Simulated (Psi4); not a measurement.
# NH3 (ammonia): BP86/def2-TZVP (sweep point 4)

Aim: the vertical electron affinity of NH3 (ammonia) at BP86/def2-TZVP (sweep point 4), from 2 runs. Input form: a Python script.

Program for the calculation: Psi4 1.11.

4 further runs of the same task are left out: 4 set aside as unsound or not needed.

**1. The structure to begin with**

NH3 has 4 atoms, charge 0, and is taken as a singlet. As SMILES, `N`. The coordinates come from a PBE0-D4/def2-TZVP relaxation.

Bond lengths: N1–H2 1.013 Å, N1–H3 1.013 Å, N1–H4 1.013 Å. Angles: H2–N1–H3 107.1°, H2–N1–H4 107.1°, H3–N1–H4 107.1°.

**2. The energy at BP86/def2-TZVP (sweep point 4)**

Input file calc.py:

```python
import psi4

psi4.set_memory(1600000000)
psi4.set_num_threads(1)
psi4.set_output_file('run.log', False)

molecule = psi4.geometry("""
0 1
N     -0.069910     0.249470     0.110930
H      0.490470    -0.301820     0.749180
H     -0.887480    -0.301940    -0.118910
H      0.466920     0.354280    -0.741200
units angstrom
symmetry c1
""")

psi4.set_options({
    'puream': True,
    'scf_type': 'pk',
    'dft_radial_points': 50,
    'dft_spherical_points': 194,
})

e = psi4.energy('bp86/def2-TZVP')
print(f'total energy {e:.8f} hartree = {e * 27.211386:.5f} eV')
for k, v in sorted(psi4.core.scalar_variables().items()):
    print(f'{k:45s} {v:18.10f}')
```

On the command line:

```
$ python calc.py
```

run.log:

```text
[...]
  Running in c1 symmetry.
[...]
  Nuclear repulsion =   11.949539011427511
[...]
  Multiplicity = 1
[...]
  Nalpha       = 5
  Nbeta        = 5
[...]
    Number of basis functions: 49
[...]
   @RKS iter   1:   -56.24782223513237   -4.03979e-02   1.88211e-02 DIIS/ADIIS
[...]
   @RKS iter   7:   -56.58366128912081   -1.37551e-08   3.71571e-07 DIIS
[...]
    Orbital Energies [Eh]
    ---------------------
    Doubly Occupied:
       1A    -13.973465     2A     -0.778454     3A     -0.416304
       4A     -0.416299     5A     -0.223243
[...]
  @RKS Final Energy:   -56.58366128912081
   => Energetics <=
    Nuclear Repulsion Energy =             11.9495390114275111
    One-Electron Energy =                 -99.6900844353341711
    Two-Electron Energy =                  39.1898807888489813
    DFT Exchange-Correlation Energy =      -8.0329966540631297
    Empirical Dispersion Energy =           0.0000000000000000
    VV10 Nonlocal Energy =                  0.0000000000000000
    Total Energy =                        -56.5836612891208119
[...]
 Multipole Moments:
 ------------------------------------------------------------------------------------
     Multipole            Electronic (a.u.)      Nuclear  (a.u.)        Total (a.u.)
 ------------------------------------------------------------------------------------
 L = 1.  Multiply by 2.5417464519 to convert [e a0] to [Debye]
 Dipole X            :         -0.0523616            0.2156503            0.1632887
 Dipole Y            :          0.1868109           -0.7695439           -0.5827330
 Dipole Z            :          0.0830669           -0.3421840           -0.2591171
 Magnitude           :                                                    0.6583180
[...]
```

The script printed:

```text
total energy -56.58366129 hartree = -1539.71985 eV
CURRENT ENERGY                                    -56.5836612891
CURRENT REFERENCE ENERGY                          -56.5836612891
DD SOLVATION ENERGY                                 0.0000000000
DFT FUNCTIONAL TOTAL ENERGY                       -56.5836612891
DFT TOTAL ENERGY                                  -56.5836612891
DFT VV10 ENERGY                                     0.0000000000
DFT XC ENERGY                                      -8.0329966541
GRID ELECTRONS ALPHA                                4.9999859202
GRID ELECTRONS BETA                                 4.9999859202
GRID ELECTRONS TOTAL                                9.9999718405
NUCLEAR REPULSION ENERGY                           11.9495390114
ONE-ELECTRON ENERGY                               -99.6900844353
PCM POLARIZATION ENERGY                             0.0000000000
PE ENERGY                                           0.0000000000
SCF ITERATION ENERGY                              -56.5836612891
SCF ITERATIONS                                      7.0000000000
SCF TOTAL ENERGY                                  -56.5836612891
TWO-ELECTRON ENERGY                                39.1898807888
XC GRID RADIAL POINTS                              50.0000000000
XC GRID SPHERICAL POINTS                          194.0000000000
XC GRID TOTAL POINTS                            38264.0000000000
```

Wall time 3.6 s (1 thread of Intel Xeon at 2.70GHz, shared host); peak memory 0.26 GiB.

**3. The doublet anion at the same level**

Input file job.py:

```python
import psi4

psi4.set_memory(1600000000)
psi4.set_num_threads(1)
psi4.core.set_output_file('h3n.out', False)

molecule = psi4.geometry("""
-1 2
N     -0.069910     0.249470     0.110930
H      0.490470    -0.301820     0.749180
H     -0.887480    -0.301940    -0.118910
H      0.466920     0.354280    -0.741200
symmetry c1
""")

options = {'reference': 'uks', 'puream': True, 'scf_type': 'pk', 'dft_radial_points': 50, 'dft_spherical_points': 194, 'maxiter': 100}
psi4.set_options(options)

E = psi4.energy('bp86/def2-TZVP', molecule=molecule)
print(f'total energy {E:.8f} hartree = {E * 27.211386:.5f} eV')
```

On the command line:

```
$ python job.py
```

h3n.out:

```text
[...]
  Running in c1 symmetry.
[...]
  Nuclear repulsion =   11.949539011427511
[...]
  Multiplicity = 2
[...]
  Nalpha       = 6
  Nbeta        = 5
[...]
    Number of basis functions: 49
[...]
   @UKS iter   1:   -56.02943028776954    1.77994e-01   2.11120e-02 ADIIS/DIIS
[...]
   @UKS iter   8:   -56.49551245542663   -1.33047e-08   3.30318e-07 DIIS
[...]
   @S^2 Observed:                7.508171438E-01
[...]
    Orbital Energies [Eh]
    ---------------------
    Alpha Occupied:
       1A    -13.719213     2A     -0.531416     3A     -0.172986
       4A     -0.172980     5A      0.009478     6A      0.174919
    Alpha Virtual:
       7A      0.253397     8A      0.253398     9A      0.475123
      10A      0.475131    11A      0.520921    12A      0.620850
      13A      0.680582    14A      0.684355    15A      0.684356
      16A      1.091611    17A      1.091623    18A      1.319649
      19A      1.411378    20A      1.411384    21A      1.782573
      22A      1.897755    23A      1.897773    24A      1.944611
      25A      2.114339    26A      2.176972    27A      2.176977
[...]
  @UKS Final Energy:   -56.49551245542663
   => Energetics <=
    Nuclear Repulsion Energy =             11.9495390114275111
    One-Electron Energy =                -102.0398317184242813
    Two-Electron Energy =                  41.7942115393870992
    DFT Exchange-Correlation Energy =      -8.1994312878169691
    Empirical Dispersion Energy =           0.0000000000000000
    VV10 Nonlocal Energy =                  0.0000000000000000
    Total Energy =                        -56.4955124554266348
[...]
 Multipole Moments:
 ------------------------------------------------------------------------------------
     Multipole            Electronic (a.u.)      Nuclear  (a.u.)        Total (a.u.)
 ------------------------------------------------------------------------------------
 L = 1.  Multiply by 2.5417464519 to convert [e a0] to [Debye]
 Dipole X            :         -0.2728136            0.2156503           -0.0571634
 Dipole Y            :          0.9734421           -0.7695439            0.2038982
 Dipole Z            :          0.4328370           -0.3421840            0.0906530
 Magnitude           :                                                    0.2303477
[...]
```

The script printed:

```text
total energy -56.49551246 hartree = -1537.32120 eV
```

Run time: 4.8 s. Hardware: 1 thread of Intel Xeon at 2.70GHz, shared host; peak memory 0.26 GiB.

**4. Summary of results**

At BP86/def2-TZVP (sweep point 4):

| quantity | value |
| --- | --- |
| singlet NH3: total energy | -56.58366 Eh |
| singlet NH3: dipole moment | 1.67 D |
| singlet NH3: HOMO energy | -6.07 eV |
| singlet NH3: LUMO energy | 0.36 eV |
| singlet NH3: HOMO–LUMO gap | 6.43 eV |
| doublet anion: total energy | -56.49551 Eh |
| doublet anion: HOMO energy (highest over α and β) | 4.76 eV |
| doublet anion: LUMO energy (lowest over α and β) | 5.69 eV |
| doublet anion: ⟨S²⟩ | 0.751 |
| vertical electron affinity (to the doublet anion) | -2.399 eV |

**Reading.** The anion lies 2.40 eV (231 kJ/mol) above the neutral: the electron isn't bound at this level, and such a value depends on the basis. Without diffuse functions anions come out too high. 
